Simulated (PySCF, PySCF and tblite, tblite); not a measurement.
# C₃H₇NS: a path driven as rotation about a bond, and NMR exchange, part 2 of 2

PySCF and tblite. Atoms count from 0. Earlier steps stand in the parts before.

### Step 10. Kinetics and line shapes

The job: settings as JSON, then the geometry in Å.

```
{"job": {"smiles": "C/N=C/CS", "charge": 0, "mult": 1, "motion": "rotation", "what": "imine", "atoms": [2, 1], "drives": [{"terms": [["t", [3, 2, 1, 0], 0.5], ["t", [8, 2, 1, 0], 0.5]], "by": 180, "n": 12}], "study": "path", "level": {"kind": "nmr", "xc": "PBE0", "basis": "pcSseg-1", "solvent": "water"}, "fields": [90, 400, 900], "first": 3, "seed": 773, "refine": {"xc": "PBE0", "basis": "def2-SVP"}, "kind": "path"}, "charge": 0, "multiplicity": 1}
C      2.050658     0.270128    -0.022846
N      0.723557    -0.027338    -0.454044
C     -0.161240    -0.360230     0.370459
C     -1.546470    -0.637678    -0.083864
S     -2.669439     0.665450     0.556495
H      2.190006     0.188261     1.063704
H      2.733170    -0.411907    -0.531137
H      2.293187     1.282660    -0.347975
H      0.008415    -0.425138     1.455438
H     -1.612334    -0.655262    -1.170121
H     -1.928173    -1.565942     0.340151
H     -2.080139     1.676312    -0.077700
```

Standard output:

```text
stationary points (kcal/mol above the start)
  n  kind          group   xTB      DFT    lowest mode
  0  minimum      C1       0.00     0.00      67.0
  1  saddle       C1      21.41    29.54    -430.6
  2  minimum      C1       2.14     3.36      23.5

GFN2-xTB energies: T/K, barrier G, reaction G (kcal/mol), k forward, k back (1/s)
 150.00    19.81     1.99   4.35e-17   3.44e-14
 200.00    19.78     1.94   1.02e-09   1.34e-07
 250.00    19.76     1.89   2.77e-05    0.00126
 298.15    19.76     1.86     0.0205      0.475
 350.00    19.77     1.83       3.31       46.3
 400.00    19.79     1.81        129   1.26e+03
 500.00    19.87     1.78   2.16e+04    1.3e+05

PBE0-D3(BJ)/def2-SVP energies: T/K, barrier G, reaction G (kcal/mol), k forward, k back (1/s)
 150.00    24.45     4.01   7.51e-24   5.14e-18
 200.00    24.42     3.95   8.67e-15   1.81e-10
 250.00    24.40     3.91   2.43e-09   6.36e-06
 298.15    24.40     3.88   8.11e-06    0.00564
 350.00    24.41     3.85    0.00419       1.06
 400.00    24.43     3.83      0.374       46.2
 500.00    24.51     3.80        202   9.23e+03

PBE0/pcSseg-1 + D3(BJ), IEF-PCM water energies: T/K, barrier G, reaction G (kcal/mol), k forward, k back (1/s)
 150.00    27.94     3.21   6.13e-29   2.94e-24
 200.00    27.91     3.16   1.32e-18   3.75e-15
 250.00    27.89     3.12   2.15e-12   1.14e-09
 298.15    27.89     3.08   2.24e-08   4.08e-06
 350.00    27.90     3.06   2.76e-05    0.00224
 400.00    27.92     3.04    0.00462      0.211
 500.00    28.00     3.01       6.01        124
```

Barriers by level (kcal/mol; entropies in cal/(mol K)). Zero-point and thermal terms come from xTB in every row. ΔG‡ leaves symmetry out; the rate counts one path; effective ΔG‡, where given, is the barrier that would give that rate by Eyring's equation alone:

| level | ΔE‡ | with zero-point | ΔH‡ | ΔS‡ | ΔG‡ (298 K) | ΔE of reaction | k at 298 K (1/s) | effective ΔG‡ |
| --- | --- | --- | --- | --- | --- | --- | --- | --- |
| GFN2-xTB | 21.41 | 19.93 | 19.96 | 0.7 | 19.76 | 2.14 | 0.021 | 19.76 |
| PBE0-D3(BJ)/def2-SVP | 26.05 | 24.58 | 24.60 | 0.7 | 24.40 | 4.16 | 8.1e-06 | 24.40 |
| PBE0/pcSseg-1 + D3(BJ), IEF-PCM water | 29.54 | 28.07 | 28.09 | 0.7 | 27.89 | 3.36 | 2.2e-08 | 27.89 |

Sites that the driver pairs across this motion, and where their lines would merge (no couplings; faster rotations or exchange between molecules can average them sooner):

| nucleus | sites: shielding (ppm) | proton frequency (MHz) | spread (Hz) | coalescence (K) | lines at 298 K |
| --- | --- | --- | --- | --- | --- |
| $^{13}$C | C3: 149.5; C3 (end): 162.3 | 900 | 2881 | not given | – |
| $^{13}$C | C0: 134.7; C0 (end): 145.2 | 900 | 2387 | not given | – |
| $^{1}$H | H9: 28.06; H9 (end): 27.13 | 900 | 835 | not given | – |
| $^{1}$H | H10: 28.30; H10 (end): 29.01 | 900 | 643 | not given | – |
| $^{13}$C | C2: 14.8; C2 (end): 16.1 | 900 | 290 | not given | – |
| $^{15}$N | N1: -90.8; N1 (end): -90.0 | 900 | 72 | not given | – |
| $^{1}$H | H8: 23.71; H8 (end): 23.74 | 900 | 32 | not given | – |

A dash: the driver gave no coalescence for this row (it judged the minor form too scarce).

Rows that set an atom against itself at the end compare its shielding in the two forms.

### Step 11. Nudged elastic band, band settings drawn wide

The job: settings as JSON, then the geometry in Å.

```
{"job": {"images": 11, "spring": 0.1, "start": "idpp", "climb": true, "fmax": 0.1, "method": "GFN1-xTB", "steps": 200, "xc": "GFN1-xTB", "basis": "xTB", "kind": "neb"}, "charge": 0, "multiplicity": 1}
C      2.050658     0.270128    -0.022846
N      0.723557    -0.027338    -0.454044
C     -0.161240    -0.360230     0.370459
C     -1.546470    -0.637678    -0.083864
S     -2.669439     0.665450     0.556495
H      2.190006     0.188261     1.063704
H      2.733170    -0.411907    -0.531137
H      2.293187     1.282660    -0.347975
H      0.008415    -0.425138     1.455438
H     -1.612334    -0.655262    -1.170121
H     -1.928173    -1.565942     0.340151
H     -2.080139     1.676312    -0.077700
```

Standard output:

```text
image   E - E0 / eV
  0       0.0000
  1      -0.0060
  2       0.0631
  3       0.2472
  4       0.5781
  5       1.0622
  6       0.8553
  7       0.4402
  8       0.1951
  9       0.0610
 10       0.0574
```

The highest point is number 5, 24.5 kcal/mol above the first.

### Step 12. Shieldings, start: PBE0/pcSseg-1 in acetone

The job: settings as JSON, then the geometry in Å.

```
{"job": {"kind": "nmr", "xc": "PBE0", "basis": "pcSseg-1", "solvent": "acetone", "pop": false}, "charge": 0, "multiplicity": 1}
C      2.061799     0.249775    -0.024269
N      0.739070    -0.035458    -0.500055
C     -0.157158    -0.332565     0.340521
C     -1.561005    -0.610592    -0.082050
S     -2.714698     0.629672     0.594823
H      2.174440     0.179166     1.076294
H      2.779005    -0.441009    -0.496911
H      2.355812     1.263024    -0.343972
H      0.037060    -0.364345     1.434282
H     -1.621950    -0.655347    -1.178076
H     -1.912620    -1.568470     0.333276
H     -2.178556     1.685461    -0.055304
```

Standard output:

```text
coarse grid: 10288 points
cycle   1  E = -571.0177024140  dE =  4.051e-01  |g| = 2.876e-01  |ddm| = 2.985e+00
cycle   2  E = -571.0054486475  dE =  1.225e-02  |g| = 3.930e-01  |ddm| = 6.209e-01
cycle   3  E = -571.0391253083  dE = -3.368e-02  |g| = 7.938e-02  |ddm| = 3.274e-01
cycle   4  E = -571.0404420102  dE = -1.317e-03  |g| = 2.340e-02  |ddm| = 7.134e-02
cycle   5  E = -571.0405603394  dE = -1.183e-04  |g| = 4.409e-03  |ddm| = 2.054e-02
cycle   6  E = -571.0405647494  dE = -4.410e-06  |g| = 1.858e-03  |ddm| = 5.883e-03
final grid: 93968 points
cycle   7  E = -571.0708833263  dE = -1.717e-05  |g| = 8.534e-03  |ddm| = 2.220e-02
cycle   8  E = -571.0708767822  dE =  6.544e-06  |g| = 9.949e-03  |ddm| = 1.628e-02
cycle   9  E = -571.0709016238  dE = -2.484e-05  |g| = 6.485e-04  |ddm| = 8.820e-03
cycle  10  E = -571.0709017119  dE = -8.807e-08  |g| = 1.826e-04  |ddm| = 5.116e-04
cycle  11  E = -571.0709017165  dE = -4.551e-09  |g| = 9.581e-05  |ddm| = 1.679e-04
cycle  12  E = -571.0709017187  dE = -2.191e-09  |g| = 1.444e-05  |ddm| = 7.599e-05
cycle  13  E = -571.0709017187  dE = -4.832e-11  |g| = 2.726e-06  |ddm| = 1.229e-05
converged SCF energy = -571.0709017187

GIAO shielding tensors (ppm)
atom      isotropic    diamagn.    paramagn.     s11        s22        s33       span
  0 C      134.635     246.432    -111.797    107.264    117.774    178.866     71.602
  1 N      -91.691     329.209    -420.900   -416.044   -106.966    247.936    663.980
  2 C       15.017     255.960    -240.944    -86.844     36.611     95.283    182.127
  3 C      149.536     249.072     -99.536    135.278    145.749    167.581     32.303
  4 S      613.090    1054.910    -441.820    486.665    542.075    810.529    323.863
  5 H       28.238      29.300      -1.062     26.062     26.962     31.690      5.628
  6 H       27.592      28.051      -0.459     24.641     25.986     32.150      7.508
  7 H       27.626      28.561      -0.935     24.828     26.079     31.971      7.143
  8 H       23.724      31.813      -8.089     21.572     24.079     25.520      3.948
  9 H       28.045      29.840      -1.795     23.030     26.980     34.125     11.095
 10 H       28.325      28.733      -0.409     23.862     26.383     34.729     10.868
 11 H       29.247      28.771       0.477     22.000     27.109     38.633     16.634
```

Wall time 8.8 s (1 thread of Arm Neoverse V1, shared host); peak memory 0.64 GiB.

Key values: HOMO -7.09 eV, LUMO -0.30 eV; dipole 1.74 D.

### Step 13. Single-point energy, saddle of leg 1: PBE0/pcSseg-1 in acetone

The job: settings as JSON, then the geometry in Å.

```
{"job": {"kind": "sp", "xc": "PBE0", "basis": "pcSseg-1", "solvent": "acetone", "pop": false}, "charge": 0, "multiplicity": 1}
C      2.125600     0.196889    -0.207424
N      0.850099    -0.024144     0.286771
C     -0.292549    -0.230446     0.708848
C     -1.482756    -0.614416    -0.150339
S     -2.865076     0.553899     0.046612
H      2.930943    -0.068584     0.508807
H      2.345032    -0.315783    -1.168452
H      2.240774     1.277665    -0.402745
H     -0.572937    -0.125034     1.789976
H     -1.184628    -0.713016    -1.204411
H     -1.894664    -1.579268     0.190214
H     -2.199839     1.642238    -0.397859
```

Standard output:

```text
coarse grid: 10288 points
cycle   1  E = -570.9694051557  dE =  4.952e-01  |g| = 3.075e-01  |ddm| = 3.031e+00
cycle   2  E = -570.9508946264  dE =  1.851e-02  |g| = 4.427e-01  |ddm| = 7.131e-01
cycle   3  E = -570.9922546628  dE = -4.136e-02  |g| = 7.776e-02  |ddm| = 4.476e-01
cycle   4  E = -570.9935553481  dE = -1.301e-03  |g| = 2.352e-02  |ddm| = 7.863e-02
cycle   5  E = -570.9936795078  dE = -1.242e-04  |g| = 5.830e-03  |ddm| = 2.377e-02
cycle   6  E = -570.9936878742  dE = -8.366e-06  |g| = 2.028e-03  |ddm| = 7.702e-03
final grid: 93968 points
cycle   7  E = -571.0241382048  dE = -1.659e-05  |g| = 8.330e-03  |ddm| = 2.287e-02
cycle   8  E = -571.0241308391  dE =  7.366e-06  |g| = 9.910e-03  |ddm| = 1.788e-02
cycle   9  E = -571.0241556956  dE = -2.486e-05  |g| = 5.559e-04  |ddm| = 9.571e-03
cycle  10  E = -571.0241557699  dE = -7.431e-08  |g| = 1.026e-04  |ddm| = 5.281e-04
cycle  11  E = -571.0241557720  dE = -2.130e-09  |g| = 5.566e-05  |ddm| = 1.589e-04
cycle  12  E = -571.0241557726  dE = -5.967e-10  |g| = 1.725e-05  |ddm| = 4.915e-05
converged SCF energy = -571.0241557726
```

Wall time 4.1 s (1 thread of Arm Neoverse V1, shared host); peak memory 0.58 GiB.

Key values: HOMO -5.60 eV, LUMO -0.11 eV; dipole 2.56 D.

### Step 14. Shieldings, end: PBE0/pcSseg-1 in acetone

The job: settings as JSON, then the geometry in Å.

```
{"job": {"kind": "nmr", "xc": "PBE0", "basis": "pcSseg-1", "solvent": "acetone", "pop": false}, "charge": 0, "multiplicity": 1}
C      1.742497     0.277455    -0.153185
N      0.970669     0.168009     1.050286
C     -0.232371    -0.227257     1.064948
C     -1.119488    -0.635408    -0.076914
S     -2.577158     0.454913    -0.199748
H      2.602319    -0.409163    -0.086209
H      1.216676     0.073392    -1.104339
H      2.170544     1.291310    -0.207917
H     -0.733779    -0.256194     2.047454
H     -0.600687    -0.693886    -1.042380
H     -1.546094    -1.629628     0.131539
H     -1.888315     1.597472    -0.410834
```

Standard output:

```text
coarse grid: 10288 points
cycle   1  E = -571.0106139143  dE =  4.048e-01  |g| = 2.921e-01  |ddm| = 2.994e+00
cycle   2  E = -570.9984920942  dE =  1.212e-02  |g| = 3.957e-01  |ddm| = 6.376e-01
cycle   3  E = -571.0323171294  dE = -3.383e-02  |g| = 8.282e-02  |ddm| = 3.428e-01
cycle   4  E = -571.0337626304  dE = -1.446e-03  |g| = 2.356e-02  |ddm| = 7.402e-02
cycle   5  E = -571.0338827730  dE = -1.201e-04  |g| = 4.715e-03  |ddm| = 2.207e-02
cycle   6  E = -571.0338876588  dE = -4.886e-06  |g| = 1.929e-03  |ddm| = 5.793e-03
final grid: 93968 points
cycle   7  E = -571.0649001327  dE = -1.776e-05  |g| = 8.527e-03  |ddm| = 2.212e-02
cycle   8  E = -571.0648934634  dE =  6.669e-06  |g| = 9.989e-03  |ddm| = 1.608e-02
cycle   9  E = -571.0649182703  dE = -2.481e-05  |g| = 5.177e-04  |ddm| = 8.641e-03
cycle  10  E = -571.0649183311  dE = -6.080e-08  |g| = 1.413e-04  |ddm| = 4.906e-04
cycle  11  E = -571.0649183350  dE = -3.847e-09  |g| = 4.902e-05  |ddm| = 1.119e-04
cycle  12  E = -571.0649183353  dE = -3.888e-10  |g| = 2.757e-05  |ddm| = 5.241e-05
converged SCF energy = -571.0649183353

GIAO shielding tensors (ppm)
atom      isotropic    diamagn.    paramagn.     s11        s22        s33       span
  0 C      145.251     248.160    -102.909    120.523    140.197    175.033     54.511
  1 N      -90.925     328.508    -419.433   -427.409   -123.787    278.420    705.829
  2 C       16.300     252.430    -236.130    -91.024     32.264    107.659    198.683
  3 C      162.320     251.685     -89.366    141.745    166.737    178.477     36.732
  4 S      610.785    1055.242    -444.457    480.926    531.823    819.606    338.680
  5 H       27.923      28.636      -0.713     24.956     25.845     32.967      8.011
  6 H       27.650      31.271      -3.621     23.314     29.210     30.425      7.111
  7 H       27.856      29.031      -1.175     25.142     25.954     32.472      7.330
  8 H       23.742      29.703      -5.961     20.853     22.984     27.390      6.537
  9 H       27.146      31.144      -3.998     21.550     26.521     33.368     11.819
 10 H       29.035      29.345      -0.309     24.060     26.491     36.556     12.497
 11 H       29.248      28.980       0.268     21.682     27.299     38.763     17.081
```

It took 8.7 s on 1 thread of Arm Neoverse V1, shared host; peak memory 0.64 GiB.

In short: HOMO -6.87 eV, LUMO -0.28 eV; dipole 2.29 D.

### Step 15. Second level: PBE0/pcSseg-1 + D3(BJ), IEF-PCM acetone

The job: settings as JSON, then the geometry in Å.

```
{"job": {"smiles": "C/N=C/CS", "charge": 0, "mult": 1, "motion": "rotation", "what": "imine", "atoms": [2, 1], "drives": [{"terms": [["t", [3, 2, 1, 0], 0.5], ["t", [8, 2, 1, 0], 0.5]], "by": 180, "n": 12}], "study": "path", "level": {"kind": "nmr", "xc": "PBE0", "basis": "pcSseg-1", "solvent": "acetone", "wide": true}, "fields": [90, 400, 900], "first": 3, "seed": 773, "refine": {"xc": "PBE0", "basis": "def2-SVP"}, "kind": "pathvar"}, "charge": 0, "multiplicity": 1}
C      2.050658     0.270128    -0.022846
N      0.723557    -0.027338    -0.454044
C     -0.161240    -0.360230     0.370459
C     -1.546470    -0.637678    -0.083864
S     -2.669439     0.665450     0.556495
H      2.190006     0.188261     1.063704
H      2.733170    -0.411907    -0.531137
H      2.293187     1.282660    -0.347975
H      0.008415    -0.425138     1.455438
H     -1.612334    -0.655262    -1.170121
H     -1.928173    -1.565942     0.340151
H     -2.080139     1.676312    -0.077700
```

Standard output:

```text
stationary points (kcal/mol above the start)
  n  kind          group   xTB      DFT    lowest mode
  0  minimum      C1       0.00     0.00      67.0
  1  saddle       C1      21.41    29.45    -430.6
  2  minimum      C1       2.14     3.44      23.5

GFN2-xTB energies: T/K, barrier G, reaction G (kcal/mol), k forward, k back (1/s)
 150.00    19.81     1.99   4.35e-17   3.44e-14
 200.00    19.78     1.94   1.02e-09   1.34e-07
 250.00    19.76     1.89   2.77e-05    0.00126
 298.15    19.76     1.86     0.0205      0.475
 350.00    19.77     1.83       3.31       46.3
 400.00    19.79     1.81        129   1.26e+03
 500.00    19.87     1.78   2.16e+04    1.3e+05

PBE0-D3(BJ)/def2-SVP energies: T/K, barrier G, reaction G (kcal/mol), k forward, k back (1/s)
 150.00    24.45     4.01   7.51e-24   5.14e-18
 200.00    24.42     3.95   8.67e-15   1.81e-10
 250.00    24.40     3.91   2.43e-09   6.36e-06
 298.15    24.40     3.88   8.11e-06    0.00564
 350.00    24.41     3.85    0.00419       1.06
 400.00    24.43     3.83      0.374       46.2
 500.00    24.51     3.80        202   9.23e+03

PBE0/pcSseg-1 + D3(BJ), IEF-PCM water energies: T/K, barrier G, reaction G (kcal/mol), k forward, k back (1/s)
 150.00    27.94     3.21   6.13e-29   2.94e-24
 200.00    27.91     3.16   1.32e-18   3.75e-15
 250.00    27.89     3.12   2.15e-12   1.14e-09
 298.15    27.89     3.08   2.24e-08   4.08e-06
 350.00    27.90     3.06   2.76e-05    0.00224
 400.00    27.92     3.04    0.00462      0.211
 500.00    28.00     3.01       6.01        124

PBE0/pcSseg-1 + D3(BJ), IEF-PCM acetone energies: T/K, barrier G, reaction G (kcal/mol), k forward, k back (1/s)
 150.00    27.85     3.29   8.39e-29   5.29e-24
 200.00    27.82     3.24   1.68e-18   5.83e-15
 250.00    27.80     3.20    2.6e-12   1.63e-09
 298.15    27.80     3.17   2.62e-08   5.48e-06
 350.00    27.81     3.14   3.16e-05    0.00288
 400.00    27.83     3.12     0.0052      0.263
 500.00    27.91     3.09        6.6        148
```

Barriers by level (kcal/mol; entropies in cal/(mol K)). Zero-point and thermal terms come from xTB in every row. ΔG‡ leaves symmetry out; the rate counts one path; effective ΔG‡, where given, is the barrier that would give that rate by Eyring's equation alone:

| level | ΔE‡ | with zero-point | ΔH‡ | ΔS‡ | ΔG‡ (298 K) | ΔE of reaction | k at 298 K (1/s) | effective ΔG‡ |
| --- | --- | --- | --- | --- | --- | --- | --- | --- |
| GFN2-xTB | 21.41 | 19.93 | 19.96 | 0.7 | 19.76 | 2.14 | 0.021 | 19.76 |
| PBE0-D3(BJ)/def2-SVP | 26.05 | 24.58 | 24.60 | 0.7 | 24.40 | 4.16 | 8.1e-06 | 24.40 |
| PBE0/pcSseg-1 + D3(BJ), IEF-PCM water | 29.54 | 28.07 | 28.09 | 0.7 | 27.89 | 3.36 | 2.2e-08 | 27.89 |
| PBE0/pcSseg-1 + D3(BJ), IEF-PCM acetone | 29.45 | 27.97 | 28.00 | 0.7 | 27.80 | 3.44 | 2.6e-08 | 27.80 |

### Step 16. Results

The summary covers parts 1 to 2.

| quantity | value |
| --- | --- |
| barrier (PBE0/pcSseg-1 + D3(BJ), IEF-PCM water) | ΔE‡ 29.5, ΔG‡(298 K) 27.9 kcal/mol |
| barrier (GFN2-xTB) | ΔE‡ 21.4 kcal/mol |
| rate at 298 K | 2.2e-08 s⁻¹ |
| end of the path | 3.4 kcal/mol from the start |
| stages that failed or stayed incomplete | 1 |

**Reading.** The saddle has a nearly straight angle, C0–N1–C2 (179°), which it lacks at the start: the motion passes through an in-plane inversion or a T-shaped form rather than a plain rotation or pyramidal inversion. The barrier is 29.5 kcal/mol at the DFT level (xTB: 21.4); with thermal terms and the count of paths the DFT value gives a rate of 2.2e-08 s⁻¹ at 298 K. An error of 1.4 kcal/mol changes that rate tenfold.
